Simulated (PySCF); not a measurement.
Screening by computed properties: pick the candidate that meets the target.

Each SMILES stands for a single optimised conformer of the isolated species, non-relativistic unless stated; the electronic structure was computed with PySCF and density fitting.

The conformers computed, where there is a choice (atom-mapped SMILES and torsion angles):
- `[NH2:1]/[CH:2]=[CH:3]/[CH:4]=[NH2+:5]`: C2–C3–C4–N5 180°, H–N1–C2–C3 180°, H–N1–C2–C3 0°
- `[CH3:1][CH2:2][S:3][CH2:4][CH2:5][CH2:6][SiH3:7]`: C1–C2–S3–C4 65°, C2–S3–C4–C5 65°, S3–C4–C5–C6 61°, C4–C5–C6–Si7 -176°
- `[CH2:1]=[C:2]1[SiH2:3][SiH2:4][N:5]1[CH:6]([CH3:7])[CH3:8]`: Si4–N5–C6–C7 90°
- `[CH3:1][C:2]([CH3:3])([CH3:4])[CH2:5][S:6][SiH3:7]`: C1–C2–C5–S6 -61°, C2–C5–S6–Si7 180°
- `[CH2:1]=[CH:2][C@@H:3]1[CH2:4][C@@H:5]1[N:6]([SiH3:7])[SiH3:8]`: C1–C2–C3–C4 -146°, C4–C5–N6–Si7 -151°

The conformers of `CN[C@H]1[SiH2]C=CC[SiH2]1` aren't listed.

Question: Wanted: HOMO–LUMO gap above 6 eV (PBE0/pcSseg-1) and HOMO energy below -6.6 eV (PBE0/pcSseg-1), at GFN2-xTB geometries. Which candidate meets both?
A. `[C@H]1(N([SiH3])[SiH3])C[C@H]1C=C`
B. `C1=CC[SiH2][C@H]([SiH2]1)NC`
C. `CC(C)N1[SiH2][SiH2]C1=C`
D. `S(CCC[SiH3])CC`
E. `CC(C)(C)CS[SiH3]`
F. `N/C=C/C=[NH2+]`

Answer: E. Computed values:
```
                          species  HOMO–LUMO gap  HOMO energy
                   N/C=C/C=[NH2+]        5.39 eV    -11.70 eV
          CC(C)N1[SiH2][SiH2]C1=C        5.70 eV     -5.83 eV
      C1=CC[SiH2][C@H]([SiH2]1)NC        5.83 eV     -6.03 eV
[C@H]1(N([SiH3])[SiH3])C[C@H]1C=C        6.69 eV     -6.45 eV
                 CC(C)(C)CS[SiH3]        6.99 eV     -6.71 eV
                   S(CCC[SiH3])CC        7.12 eV     -6.33 eV
```

Cost: 6 timed runs behind this (PBE0/pcSseg-1 NMR shielding; inputs of 12 to 21 atoms) took 6.8 s to 2.9 min of wall time each (median 62 s), on one thread of various Arm Neoverse and Intel Xeon processors (where recorded). Some hosts were shared with other jobs.
